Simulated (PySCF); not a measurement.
All runs: PySCF with density fitting, gas phase, non-relativistic, closed shells, each molecule at its own PBE0-D3(BJ)/def2-SVP geometry. BHandHLYP: 50 % exact exchange; PBE: no exact exchange.

Vertical ionisation energy (ΔSCF) (eV):

```csv
molecule,BHandHLYP/def2-SVPD,PBE/def2-SVPD
C=C1CCC1,9.00,9.03
C1C[C@H]2C[C@@H]12,9.47,9.37
C=CC(=C)C,8.51,?
C=C/C=C/C,8.25,8.39
C=CC1CC1,9.13,9.08
C1CC12CC2,9.98,9.68
C=C/C=C\C,8.28,8.42
```

Question: What should PBE/def2-SVPD give for `C=CC(=C)C`?

Answer: The functional change moves the other 6 molecules by -0.02 eV on average (standard deviation 0.17), which puts `C=CC(=C)C` at 8.51 − 0.02 = 8.49 eV. A straight line through the pairs, y = 0.758x + 2.16, gives 8.61 eV. The run gave 8.68 eV: the mean change misses by 0.19, the line by 0.07 eV.

Question: Which of the two rules would one have trusted beforehand?

Answer: Leaving out each listed molecule in turn and predicting it from the rest, the mean change misses by 0.152 eV on average and the line by 0.045; so the fitted line, and for `C=CC(=C)C` it was the closer one.

Question: How even is the effect, and which conclusions about the order would change?

Answer: Among the 6 molecules with both values given it runs from -0.30 eV for `C1CC12CC2` to +0.14 eV for `C=C/C=C/C`; `C=CC(=C)C` moves by +0.17 eV, outside this range. The change is not of one sign for all. No pair among the 6 changes order.

The figures describe these molecules alone; neither level is taken as the truth.

Wall-clock times with 13 atoms in the input: TDDFT BHandHLYP/def2-SVPD (7 runs), 20 to 77 s each; TDDFT PBE/def2-SVPD (7 runs), 27 to 87 s each. They ran on one thread of Arm Neoverse N1 or Arm Neoverse V1 (where recorded). Each time covers all that its run computed. Some hosts were shared, so the times are rough.
